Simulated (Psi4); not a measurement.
# MP2/def2-SVP (density fitting, density fitting for correlation, sweep point 1) run of CH2AlN (SMILES N#[C][AlH2])

Aim: the vertical electron affinity of CH2AlN at MP2/def2-SVP (density fitting, density fitting for correlation, sweep point 1), from 2 runs. 

The calculation is run with Psi4 1.11.

## Step 1: The molecule

The species is CH2AlN (5 atoms), meant as a singlet with charge 0. As SMILES, `N#[C][AlH2]`. The coordinates come from a PBE0-D4/def2-TZVP relaxation.

Bond lengths: N1–C2 1.154 Å, C2–Al3 1.938 Å, Al3–H4 1.573 Å, Al3–H5 1.572 Å. Angles: N1–C2–Al3 180.0°, C2–Al3–H4 117.0°, C2–Al3–H5 117.0°, H4–Al3–H5 126.1°.

## Step 2: The energy at MP2/def2-SVP (density fitting, density fitting for correlation, sweep point 1)

The input, input.in:

```
memory 1600 MB

molecule {
  0 1
  N      2.61216842    -2.54357136     2.63465616
  C      1.34964240    -1.31902883     1.34510706
  Al    -0.76949648     0.73699319    -0.82127497
  H     -3.07968667    -0.61019257    -2.11687120
  H     -0.01833034     3.59652676    -1.11985170
  units bohr
  symmetry c1
}

set {
  basis           def2-SVP
  puream          true
  scf_type        df
  num_frozen_docc 7
}

E, wfn = energy('mp2', return_wfn=True)
```

Started as:

```bash
$ psi4 -n 1 input.in input.out
```

input.out:

```text
Psi4 1.11 release

   => Loading Basis Set <=

    Name: DEF2-SVP
    Role: ORBITAL
    Keyword: BASIS

         ---------------------------------------------------------
                                   SCF
                              RHF Reference
                        1 Threads,   1525 MiB Core
         ---------------------------------------------------------

  ==> Geometry <==

    Molecular point group: c1
    Full point group: C1

    Geometry (in Bohr), charge = 0, multiplicity = 1:

       Center              X                  Y                   Z               Mass
    ------------   -----------------  -----------------  -----------------  -----------------
         N            2.086904773693    -2.024460175855     2.132599333503    14.003074004430
         C            0.824378753693    -0.799917645855     0.843050233503    12.000000000000
         AL          -1.294760126307     1.256104374145    -1.323331796497    26.981538530000
         H           -3.604950316307    -0.091081385855    -2.618928026497     1.007825032230
         H           -0.543593986307     4.115637944145    -1.621908526497     1.007825032230

  Running in c1 symmetry.

  Rotational constants: A =      4.25710  B =      0.16386  C =      0.15779 [cm^-1]
  Rotational constants: A = 127624.57749  B =   4912.52527  C =   4730.44119 [MHz]
  Nuclear repulsion =   69.014155664648129

  Charge       = 0
  Multiplicity = 1
  Electrons    = 28
  Nalpha       = 14
  Nbeta        = 14

  ==> Algorithm <==

  SCF Algorithm Type is DF.
  DIIS enabled.
  MOM disabled.
  Fractional occupation disabled.
  Guess Type is SAD.
  Energy threshold   = 1.00e-08
  Density threshold  = 1.00e-08
  Integral threshold = 1.00e-12

  ==> Primary Basis <==

  Basis Set: DEF2-SVP
    Blend: DEF2-SVP
    Number of shells: 26
    Number of basis functions: 56
    Number of Cartesian functions: 59
    Spherical Harmonics?: true
    Max angular momentum: 2

   => Loading Basis Set <=

    Name: (DEF2-SVP AUX)
    Role: JKFIT
    Keyword: DF_BASIS_SCF

  ==> Integral Setup <==

  DFHelper Memory: AOs need 0.009 GiB; user supplied 1.118 GiB.
  SCF_SUBTYPE=INCORE selected. In-core MEM_DF algorithm will be used.
  Using in-core AOs.

  ==> MemDFJK: Density-Fitted J/K Matrices <==

    J tasked:                   Yes
    K tasked:                   Yes
    wK tasked:                   No
    Memory [MiB]:              1144
    Algorithm:                 Core
    Schwarz Cutoff:           1E-12
    Mask sparsity (%):       1.0842
    Fitting Condition:        1E-10

   => Auxiliary Basis Set <=

  Basis Set: (DEF2-SVP AUX)
    Blend: DEF2-UNIVERSAL-JKFIT
    Number of shells: 100
    Number of basis functions: 316
    Number of Cartesian functions: 377
    Spherical Harmonics?: true
    Max angular momentum: 4

  Minimum eigenvalue in the overlap matrix is 3.2785426209E-03.
  Reciprocal condition number of the overlap matrix is 8.2891488760E-04.
    Using symmetric orthogonalization.

  ==> Pre-Iterations <==

  SCF Guess: Superposition of Atomic Densities via on-the-fly atomic UHF (no occupation information).

   -------------------------
    Irrep   Nso     Nmo
   -------------------------
     A         56      56
   -------------------------
    Total      56      56
   -------------------------

  ==> Iterations <==

                           Total Energy        Delta E     RMS |[F,P]|

   @DF-RHF iter SAD:  -333.99519696844538   -3.33995e+02   0.00000e+00
   @DF-RHF iter   1:  -335.20127030415790   -1.20607e+00   4.49578e-03 ADIIS/DIIS
   @DF-RHF iter   2:  -335.22237807378525   -2.11078e-02   3.79707e-03 ADIIS/DIIS
   @DF-RHF iter   3:  -335.24171769450396   -1.93396e-02   4.48054e-04 ADIIS/DIIS
   @DF-RHF iter   4:  -335.24229934079449   -5.81646e-04   1.69706e-04 ADIIS/DIIS
   @DF-RHF iter   5:  -335.24236807445908   -6.87337e-05   3.27158e-05 DIIS
   @DF-RHF iter   6:  -335.24237240355853   -4.32910e-06   1.04618e-05 DIIS
   @DF-RHF iter   7:  -335.24237305365239   -6.50094e-07   4.53842e-06 DIIS
   @DF-RHF iter   8:  -335.24237330200140   -2.48349e-07   1.80664e-06 DIIS
   @DF-RHF iter   9:  -335.24237333713882   -3.51374e-08   2.66810e-07 DIIS
   @DF-RHF iter  10:  -335.24237333759851   -4.59693e-10   2.91165e-08 DIIS
   @DF-RHF iter  11:  -335.24237333760158   -3.06954e-12   3.64229e-09 DIIS
  Energy and wave function converged.

  ==> Post-Iterations <==

    Orbital Energies [Eh]
    ---------------------

    Doubly Occupied:

       1A    -58.499152     2A    -15.582524     3A    -11.247302
       4A     -4.933896     5A     -3.253010     6A     -3.250034
       7A     -3.249165     8A     -1.202847     9A     -0.691293
      10A     -0.568856    11A     -0.513264    12A     -0.489351
      13A     -0.477611    14A     -0.453698

    Virtual:

      15A      0.012014    16A      0.122784    17A      0.131453
      18A      0.133553    19A      0.206478    20A      0.208503
      21A      0.288121    22A      0.370375    23A      0.426083
      24A      0.449725    25A      0.555402    26A      0.617182
      27A      0.621195    28A      0.643922    29A      0.648647
      30A      0.776594    31A      0.799426    32A      0.814339
      33A      0.861928    34A      0.896509    35A      1.024855
      36A      1.055212    37A      1.125732    38A      1.138805
      39A      1.285906    40A      1.449910    41A      1.756341
      42A      1.760497    43A      1.821504    44A      1.884206
      45A      1.913265    46A      1.918760    47A      1.994818
      48A      2.030938    49A      2.270375    50A      2.422859
      51A      2.602293    52A      2.603993    53A      2.999606
      54A      3.230343    55A      3.246988    56A      3.724252

    Final Occupation by Irrep:
              A
    DOCC [    14 ]
    NA   [    14 ]
    NB   [    14 ]

  @DF-RHF Final Energy:  -335.24237333760158

   => Energetics <=

    Nuclear Repulsion Energy =             69.0141556646481291
    One-Electron Energy =                -599.6890513387443207
    Two-Electron Energy =                 195.4325223364945998
    Total Energy =                       -335.2423733376016344

Computation Completed

Properties will be evaluated at   0.000000,   0.000000,   0.000000 [a0]

Properties computed using the SCF density matrix

 Multipole Moments:

 ------------------------------------------------------------------------------------
     Multipole            Electronic (a.u.)      Nuclear  (a.u.)        Total (a.u.)
 ------------------------------------------------------------------------------------

 L = 1.  Multiply by 2.5417464519 to convert [e a0] to [Debye]
 Dipole X            :          0.6395112           -1.4258200           -0.7863088
 Dipole Y            :         -0.6202768            1.3831863            0.7629095
 Dipole Z            :          0.6542703           -1.4576532           -0.8033829
 Magnitude           :                                                    1.3585789

 ------------------------------------------------------------------------------------

	total time  =          1 seconds =       0.02 minutes

  //>>>>>>>>>>>>>>>>>>>>>>>>>>>>>>>>>>>//
  //               DFMP2               //
  //<<<<<<<<<<<<<<<<<<<<<<<<<<<<<<<<<<<//

   => Loading Basis Set <=

    Name: (DEF2-SVP AUX)
    Role: RIFIT
    Keyword: DF_BASIS_MP2

	 --------------------------------------------------------
	                          DF-MP2
	      2nd-Order Density-Fitted Moller-Plesset Theory
	              RMP2 Wavefunction,   1 Threads

	 --------------------------------------------------------

   => Auxiliary Basis Set <=

  Basis Set: (DEF2-SVP AUX)
    Blend: DEF2-SVP-RI
    Number of shells: 64
    Number of basis functions: 186
    Number of Cartesian functions: 213
    Spherical Harmonics?: true
    Max angular momentum: 3

	 --------------------------------------------------------
	                 NBF =    56, NAUX =   186
	 --------------------------------------------------------
	   CLASS    FOCC     OCC    AOCC    AVIR     VIR    FVIR
	   PAIRS       7      14       7      42      42       0
	 --------------------------------------------------------

	-----------------------------------------------------------
	 ==================> DF-MP2 Energies <====================
	-----------------------------------------------------------
	 Reference Energy          =    -335.2423733376015775 [Eh]
	 Singles Energy            =      -0.0000000000000000 [Eh]
	 Same-Spin Energy          =      -0.0790222574477706 [Eh]
	 Opposite-Spin Energy      =      -0.2595536591375704 [Eh]
	 Correlation Energy        =      -0.3385759165853410 [Eh]
	 Total Energy              =    -335.5809492541869190 [Eh]
	-----------------------------------------------------------
	 ================> DF-SCS-MP2 Energies <==================
	-----------------------------------------------------------
	 SCS Same-Spin Scale       =       0.3333333333333333 [-]
	 SCS Opposite-Spin Scale   =       1.2000000000000000 [-]
	 SCS Same-Spin Energy      =      -0.0263407524825902 [Eh]
	 SCS Opposite-Spin Energy  =      -0.3114643909650845 [Eh]
	 SCS Correlation Energy    =      -0.3378051434476748 [Eh]
	 SCS Total Energy          =    -335.5801784810492450 [Eh]
	-----------------------------------------------------------

	total time  =          0 seconds =       0.00 minutes

    Psi4 run time: 0:00:01.28
```

Wall time 2.8 s (1 thread of Intel Xeon Platinum 8259CL at 2.50GHz (Skylake/Cascade Lake), shared host); peak memory 0.19 GiB.

(Continued in part 2 of 2.)
